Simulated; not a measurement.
Frontier orbitals of ClNO$_{2}$, SMILES `O=[N+]([O-])Cl`.

The species carries charge 0 and has multiplicity 1. The geometry is a stationary point of PBE0-D4/def2-TZVP. Basis def2-TZVPP.

Wavefunction ionisation energies are left out: the UHF cation lies over 0.3 eV above the hybrids' and is likely on a second state.

Orbital energies of one run (eV). Highest occupied ones, from the top: -8.29, -9.02, -9.25, -9.74, -9.89, -15.10, -15.60, -15.62, -18.06, -23.34, -31.17, -35.61, -195.66, -195.68. Empty: -3.60, -3.49, 3.57, 5.72, 6.86, 7.25.

Task: Which functional gave them?
A. ωB97X-V
B. B97M-V
C. LC-ωPBE
D. CAM-B3LYP

Result: B. HOMO energies: B97M-V -8.29, LC-ωPBE -12.35, ωB97X-V -11.96, CAM-B3LYP -10.94 eV.

LC-ωPBE has ω = 0.4 bohr⁻¹.

Wall-clock times of runs on this molecule (4 atoms): PBE0-D4/def2-TZVPP single point, 1.3 s; PBE0-D4/def2-TZVP vibrational analysis, 19 s. They ran on 2 threads of AMD EPYC 7R13. The hosts were shared, and the program was a development build.
